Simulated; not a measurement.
Debugging a composite energy at a relaxed geometry of AlH3S2, SMILES [SH][AlH][SH] (the DFT code, driven from Python).

`alh3s2.xyz`
```text
6

S    -1.27960   -1.20280   -1.17680
Al    0.46360    0.03940   -0.50010
S     1.38210   -0.39220    1.49950
H    -2.15000   -0.24420   -0.59030
H     1.05690    1.19670   -1.44200
H     0.56900    0.53900    2.16350
```

The script, `composite_alh3s2.py`:
```python
from dataclasses import dataclass
import itertools

import dft as az
from ase.data import atomic_numbers, covalent_radii
import numpy as np


@dataclass
class RunConfig:
    basis: str = "def2-SVP"
    functional: str = "r2scan"
    dispersion: str = "d3bj"
    filling: str = "fermi_dirac"
    smearing_width: float = 0.1


opts = RunConfig()

system = az.Crystal.molecule_from_extxyz("alh3s2.xyz")

base = (
    system.calculation()
    .basis(gaussian=opts.basis)
    .functional(opts.functional, dispersion=opts.dispersion)
    .occupations(opts.filling, width=opts.smearing_width)
)
symbols = [site.symbol for site in system.cartesian_sites]
start = np.array([site.position_ang for site in system.cartesian_sites], dtype=float)
rep = base.relax(force_tolerance=0.01, max_steps=30).run(threads=1, backend="cpu").report
end = np.array(rep["positions_ang"])
radius = [covalent_radii[atomic_numbers[s]] for s in symbols]
span = lambda where, i, j: np.linalg.norm(where[i] - where[j])
bonded = [(i, j) for i, j in itertools.combinations(range(len(symbols)), 2) if min(span(start, i, j), span(end, i, j)) < 1.2 * (radius[i] + radius[j])]
print("pair        before    after (A)")
for i, j in bonded:
    print(f"{symbols[i]}{i}-{symbols[j]}{j}".ljust(10), f"{span(start, i, j):8.4f} {span(end, i, j):8.4f}")

minimum = az.Crystal.molecule()
for symbol, place in zip(symbols, end):
    minimum = minimum.atom(symbol, place.tolist())
at_minimum = minimum.calculation()
level = lambda method, basis: at_minimum.basis(gaussian=basis).correlation(method).run(threads=1, backend="cpu").report
small, large, cluster = level("mp2", "cc-pVDZ"), level("mp2", "cc-pVTZ"), level("ccsd_t", "cc-pVDZ")
corr = lambda each: (each["free_energy_ev"] - each["reference_energy_ev"]) / 27.211386246
mp2_limit = (27 * corr(large) - 8 * corr(small)) / 19
pieces = {"HF / cc-pVTZ": large["reference_energy_ev"] / 27.211386246, "MP2 correlation, DZ-TZ limit": mp2_limit, "CCSD(T) - MP2 / cc-pVDZ": corr(cluster) - corr(small)}
for name, value in pieces.items():
    print(f"{name:32s} {value:14.6f} Ha")
print(f"{'sum':32s} {sum(pieces.values()):14.6f} Ha")
print("T1 diagnostic", round(cluster["correlation"]["coupled_cluster"]["t1_diagnostic"], 4))
```

Output of `python composite_alh3s2.py`:
```text
Traceback (most recent call last):
  File "composite_alh3s2.py", line 30, in <module>
    rep = base.relax(force_tolerance=0.01, max_steps=30).run(threads=1, backend="cpu").report
          ~~~~~~~~~~~~~~~~~~~~~~~~~~~~~~~~~~~~~~~~~~~~~~~~~~^^^^^^^^^^^^^^^^^^^^^^^^^^
  ...
dft.RefusalError: invalid value for `basis.gaussian`: such a run doesn't read scf.occupations; remove what it names
```
(Library frames cut from the traceback.)

Why does it end like this?

The fault: in this program a Gaussian-basis run takes no smearing. The cap on steps that the faulty run carried goes too. Mended:

```diff
--- before
+++ after
@@ -13,4 +13,2 @@
     dispersion: str = "d3bj"
-    filling: str = "fermi_dirac"
-    smearing_width: float = 0.1
 
@@ -25,3 +23,2 @@
     .functional(opts.functional, dispersion=opts.dispersion)
-    .occupations(opts.filling, width=opts.smearing_width)
 )
@@ -29,3 +26,3 @@
 start = np.array([site.position_ang for site in system.cartesian_sites], dtype=float)
-rep = base.relax(force_tolerance=0.01, max_steps=30).run(threads=1, backend="cpu").report
+rep = base.relax(force_tolerance=0.01).run(threads=1, backend="cpu").report
 end = np.array(rep["positions_ang"])
```

After the fix:

Output of `python composite_alh3s2.py`:
```text
DeckWarning: the engine holds no damping parameters fitted to this dispersion correction and functional, so the run takes those fitted to r2scan beside the three-body term, which d3bj leaves out (hamiltonian.dispersion, under Limitations)
pair        before    after (A)
S0-Al1       2.2449   2.1858
S0-H3        1.4214   1.3527
Al1-S2       2.2424   2.1858
Al1-H4       1.6058   1.5799
S2-H5        1.4033   1.3527
HF / cc-pVTZ                       -1038.866785 Ha
MP2 correlation, DZ-TZ limit          -0.474320 Ha
CCSD(T) - MP2 / cc-pVDZ               -0.053272 Ha
sum                                -1039.394377 Ha
T1 diagnostic 0.0118
```
(Warnings from the package without file and line.)

Total energies depend on the basis set; only differences at equal settings carry meaning. The sum leaves out core correlation, relativity, the Hartree-Fock basis error and zero-point energy; a DZ-TZ extrapolation is rough. Inner cores stay frozen, so this is valence correlation. For Al to Cl the sets with a tight d function, cc-pV(X+d)Z, are usual. A dispersion term here runs with damping parameters fitted for another variant or functional. Timing: 22 s on 1 thread of AMD EPYC 9R45 96-Core Processor (Zen 5) (shared host), peak memory 0.31 GiB.

(Lines on the test bed's own set-up are left out of the output.)
